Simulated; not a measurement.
System: dihydroxy(dimethyl)silane, C$_{2}$H$_{8}$O$_{2}$Si, net charge 0, singlet state. SMILES: C[Si](C)(O)O
Geometry: optimised at B3LYP-D3(BJ)/def2-TZVP.

Wanted: enthalpy of formation at 298 K, in kcal/mol. Terms: open shells spin-unrestricted; spin-orbit terms left out; valence correlation only; non-relativistic; no dispersion term unless named. Basis-set limits of correlation are two-point, X^-3; Hartree-Fock from the larger set. Ab initio and DFT rows: single points at B3LYP-D3(BJ) geometries, with unscaled harmonic terms from B3LYP/6-31G* at its own minima, enthalpies of formation by atomisation with measured atoms.

```
species       coefficient  E at HF/3-21G, Eh  E at B3LYP/def2-TZVPD, Eh  H(298 K) - E, kcal/mol
------------  -----------  --------------------------  ----------------------------------  ----------------------
C[Si](C)(O)O           +1                  -516.38454                          -521.23908                   70.15
C atom                 -2                   -37.48107                           -37.85953                       -
H atom                 -8                    -0.49620                            -0.50215                       -
O atom                 -2                   -74.39366                           -75.09698                       -
Si atom                -1                  -287.34443                          -289.39218                       -
```

The atoms take no thermal term, since their enthalpies of formation at 0 K are used: the result is the sum of coefficient times E, plus the molecule's thermal term, plus number times (enthalpy of formation minus H(298) - H(0)) over the atoms. Measured values of the atoms (G2/97 table in ASE), kcal/mol:

```csv
atom,number,enthalpy of formation of the gas at 0 K,H(298) - H(0) of the element's standard state
C,2,169.98,0.25
H,8,51.63,1.01
O,2,58.99,1.04
Si,1,106.60,0.76
```

Coupled cluster is a level with limits of its own, used here on species with T1 under 0.025 (0.045 for open shells) and stable references: CCSD(T)/CBS(cc-pV(T+d)Z,cc-pV(Q+d)Z). Value to compare with, CCSD(T)/CBS(cc-pV(T+d)Z,cc-pV(Q+d)Z): -185.3 kcal/mol. 1 Eh = 627.5095 kcal/mol.

### Question
Work the quantity out at each level, and compare with CCSD(T)/CBS(cc-pV(T+d)Z,cc-pV(Q+d)Z).

### Answer

- HF/3-21G: the sum of coefficient times E is -1.32105 Eh, or -828.97 kcal/mol; the thermal terms add 70.15; the atoms' measured terms add 966.16. Result: 207.3 kcal/mol. Its difference against CCSD(T)/CBS(cc-pV(T+d)Z,cc-pV(Q+d)Z) is 392.6 kcal/mol.
- B3LYP/def2-TZVPD: the sum of coefficient times E is -1.91668 Eh, or -1202.73 kcal/mol; the thermal terms add 70.15; the atoms' measured terms add 966.16. Result: -166.4 kcal/mol. Its difference against CCSD(T)/CBS(cc-pV(T+d)Z,cc-pV(Q+d)Z) is 18.9 kcal/mol.
